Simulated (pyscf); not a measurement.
PySCF, gas phase, ωB97X-D3(BJ)/def2-SVP geometries.

Problem. For the elementary gas-phase step •HN–B(NH₂)–Cl (SMILES [NH]B(N)Cl) + NH₃ (SMILES N) → H₂N–B(NH₂)–NH₂ (SMILES NB(N)N) + Cl• (SMILES [Cl]) (doublet surface; B–Cl, H–N broken, B–N, H–N formed), what barrier and reaction energy does ωB97M-D3(BJ)/def2-TZVP give, measured from the separated reactants?

Solution. ΔE‡ = 0.86 eV, ΔE = -0.40 eV. Zero-point energy shifts the barrier by +0.01 eV. It is a concerted two-bond exchange, with an imaginary mode of 1500i cm⁻¹. On the reactant side the descent ends in an adduct with a B–N contact, 0.41 eV under the separated species and 1.27 eV under the saddle at ωB97X-D3(BJ)/def2-TZVP. On the product side the descent ends in what is likely a three-electron adduct, which functionals tend to overbind, 0.69 eV under the separated species and 1.90 eV under the saddle at ωB97X-D3(BJ)/def2-TZVP. What is counted as formed (B–N) is already present as a longer contact in the reactant adduct; forming that adduct is a step of its own. This is the saddle that the search found; another between the same sides may lie lower. Left out: the spin-orbit lowering of Cl.
